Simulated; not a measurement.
C₂H₄ClNS, SMILES `C/N=C(/S)Cl`, relaxed with RKS PBE0-D4/def2-TZVP in the Gaussian-basis code of the program from a PBE-D4/def2-SVP geometry. The force threshold is 0.005 eV/Å; the program also tests the step.

Charge 0, multiplicity 1.

Start:

```xyz
9

C    -1.064   -0.930   -0.073
N    -0.270    0.236   -0.351
C     0.826    0.512    0.198
S     1.814    1.940   -0.135
Cl    1.661   -0.479    1.460
H    -0.584   -1.630    0.646
H    -1.274   -1.469   -1.020
H    -2.048   -0.616    0.335
H     0.941    2.435   -1.060
```

```json
{"step": "1", "energy (eV)": "-26976.8549", "largest force (eV/Å)": "1.022", "largest move (Å)": "0.000"}
{"step": "2", "energy (eV)": "-26976.9025", "largest force (eV/Å)": "0.293", "largest move (Å)": "0.041"}
{"step": "3", "energy (eV)": "-26976.9086", "largest force (eV/Å)": "0.163", "largest move (Å)": "0.017"}
{"step": "4", "energy (eV)": "-26976.9088", "largest force (eV/Å)": "0.098", "largest move (Å)": "0.008"}
{"step": "5 (rejected)", "energy (eV)": "-26976.9079", "largest force (eV/Å)": "0.118", "largest move (Å)": "0.023"}
{"step": "6", "energy (eV)": "-26976.9097", "largest force (eV/Å)": "0.021", "largest move (Å)": "0.012"}
{"step": "7", "energy (eV)": "-26976.9097", "largest force (eV/Å)": "0.006", "largest move (Å)": "0.011"}
{"step": "8", "energy (eV)": "-26976.9098", "largest force (eV/Å)": "0.017", "largest move (Å)": "0.009"}
{"step": "9", "energy (eV)": "-26976.9098", "largest force (eV/Å)": "0.018", "largest move (Å)": "0.009"}
{"step": "10", "energy (eV)": "-26976.9098", "largest force (eV/Å)": "0.011", "largest move (Å)": "0.008"}
{"step": "11", "energy (eV)": "-26976.9098", "largest force (eV/Å)": "0.005", "largest move (Å)": "0.003"}
{"step": "12", "energy (eV)": "-26976.9098", "largest force (eV/Å)": "0.005", "largest move (Å)": "0.002"}
{"step": "13", "energy (eV)": "-26976.9098", "largest force (eV/Å)": "0.003", "largest move (Å)": "0.002"}
```

End:

```xyz
9

C    -1.055   -0.921   -0.060
N    -0.273    0.248   -0.343
C     0.819    0.501    0.190
S     1.793    1.918   -0.135
Cl    1.641   -0.502    1.395
H    -0.598   -1.585    0.679
H    -1.212   -1.472   -0.991
H    -2.039   -0.607    0.297
H     0.926    2.420   -1.032
```

Hardware: 4 threads of an Arm Neoverse V2 on a shared host. Wall time 35 s, peak host memory 0.5 GiB.
